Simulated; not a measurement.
Born–Oppenheimer molecular dynamics of BFH₅P (8 atoms, charge 0, multiplicity 1). It starts at the highest image of a converged band. Of that band: A vibrational analysis at the climbing image gives 2 clearly imaginary modes (883i, 74i cm⁻¹): a point of higher order, so a lower path passes nearby.

These are results of an electronic-structure code, RKS PBE0-D4/def2-SVP, not measurements.

```yaml
ensemble: NVE (velocity Verlet)
time_step: 0.5 fs
steps_asked: 200
starting_velocities_drawn_for: 100 K
seed: 4086
```

Frames 0.5 fs apart, positions in Å.

Velocities at 60 fs (Å/ps):

```
B 1.44 -1.23 -12.29
H -45.39 29.70 51.18
H 11.96 -4.98 -26.97
F 0.27 -0.24 3.45
P 0.63 -2.54 0.40
H 6.92 26.46 -31.33
H 9.24 -10.93 34.49
H -22.69 55.52 27.12
```

```xyz
8
Properties=species:S:1:pos:R:3 time_fs=60 energy_less_start_eV=-0.759 T=1079
B 0.293 -0.662 -0.126
H -1.429 1.465 2.797
H 1.290 0.006 -0.472
F -0.849 -0.225 -0.615
P 0.334 -2.336 0.907
H -0.632 -3.088 0.141
H 1.508 -2.849 0.232
H -1.951 2.006 2.723
8
Properties=species:S:1:pos:R:3 time_fs=60.5 energy_less_start_eV=-0.758 T=1078
B 0.293 -0.663 -0.132
H -1.451 1.479 2.823
H 1.296 0.003 -0.484
F -0.849 -0.225 -0.613
P 0.334 -2.337 0.907
H -0.628 -3.074 0.125
H 1.512 -2.854 0.249
H -1.963 2.034 2.736
8
Properties=species:S:1:pos:R:3 time_fs=61 energy_less_start_eV=-0.759 T=1079
B 0.294 -0.663 -0.138
H -1.474 1.494 2.849
H 1.300 -0.001 -0.496
F -0.849 -0.226 -0.611
P 0.334 -2.339 0.907
H -0.624 -3.060 0.110
H 1.516 -2.859 0.267
H -1.974 2.062 2.750
8
Properties=species:S:1:pos:R:3 time_fs=61.5 energy_less_start_eV=-0.759 T=1080
B 0.295 -0.664 -0.144
H -1.496 1.509 2.874
H 1.303 -0.007 -0.505
F -0.849 -0.226 -0.610
P 0.335 -2.340 0.907
H -0.619 -3.045 0.095
H 1.518 -2.864 0.286
H -1.986 2.090 2.763
8
Properties=species:S:1:pos:R:3 time_fs=62 energy_less_start_eV=-0.760 T=1081
B 0.297 -0.665 -0.151
H -1.519 1.524 2.900
H 1.304 -0.013 -0.514
F -0.849 -0.226 -0.608
P 0.335 -2.341 0.907
H -0.614 -3.030 0.081
H 1.520 -2.868 0.304
H -1.997 2.117 2.777
8
Properties=species:S:1:pos:R:3 time_fs=62.5 energy_less_start_eV=-0.762 T=1082
B 0.298 -0.666 -0.158
H -1.543 1.540 2.925
H 1.304 -0.021 -0.521
F -0.849 -0.226 -0.606
P 0.335 -2.342 0.907
H -0.608 -3.014 0.066
H 1.522 -2.872 0.323
H -2.007 2.144 2.791
8
Properties=species:S:1:pos:R:3 time_fs=63 energy_less_start_eV=-0.762 T=1083
B 0.300 -0.667 -0.164
H -1.567 1.556 2.950
H 1.302 -0.030 -0.526
F -0.849 -0.226 -0.604
P 0.336 -2.343 0.907
H -0.602 -2.999 0.052
H 1.524 -2.876 0.341
H -2.017 2.170 2.805
8
Properties=species:S:1:pos:R:3 time_fs=63.5 energy_less_start_eV=-0.762 T=1083
B 0.302 -0.669 -0.171
H -1.592 1.574 2.975
H 1.300 -0.039 -0.531
F -0.850 -0.226 -0.602
P 0.336 -2.344 0.907
H -0.596 -2.984 0.038
H 1.525 -2.880 0.359
H -2.026 2.195 2.819
8
Properties=species:S:1:pos:R:3 time_fs=64 energy_less_start_eV=-0.760 T=1081
B 0.305 -0.671 -0.178
H -1.617 1.592 3.000
H 1.296 -0.049 -0.535
F -0.850 -0.226 -0.601
P 0.336 -2.345 0.907
H -0.589 -2.969 0.024
H 1.527 -2.885 0.377
H -2.035 2.219 2.833
8
Properties=species:S:1:pos:R:3 time_fs=64.5 energy_less_start_eV=-0.756 T=1075
B 0.307 -0.672 -0.184
H -1.643 1.611 3.025
H 1.293 -0.060 -0.538
F -0.850 -0.226 -0.599
P 0.337 -2.346 0.907
H -0.583 -2.954 0.010
H 1.530 -2.889 0.394
H -2.043 2.242 2.847
8
Properties=species:S:1:pos:R:3 time_fs=65 energy_less_start_eV=-0.748 T=1064
B 0.310 -0.674 -0.191
H -1.669 1.631 3.049
H 1.289 -0.070 -0.540
F -0.851 -0.226 -0.597
P 0.337 -2.346 0.907
H -0.576 -2.941 -0.004
H 1.532 -2.894 0.410
H -2.051 2.265 2.862
8
Properties=species:S:1:pos:R:3 time_fs=65.5 energy_less_start_eV=-0.737 T=1050
B 0.313 -0.677 -0.197
H -1.696 1.650 3.074
H 1.286 -0.080 -0.542
F -0.851 -0.225 -0.595
P 0.337 -2.347 0.907
H -0.570 -2.928 -0.018
H 1.536 -2.899 0.426
H -2.058 2.288 2.877
```

Of the whole run (100 fs, mean temperature of the second half 972 K): The conserved energy stayed within 0.064 meV per atom of its start (net change 0.051 meV per atom), so the integration is sound. The kinetic energy rose, since the run started high on the potential surface and went downhill. It ends in pieces (BFH3P + H2), so much of that is their flight and rotation, not heat. A run of 0.1 ps of so small a system gives no equilibrium averages. The orbitals stay closed-shell, which can raise the energy where a bond breaks towards radicals; this wasn't checked here.

Time of the run: 5.4 min on 1 thread of Arm Neoverse V2, on a shared host, peak memory 0.12 GiB.
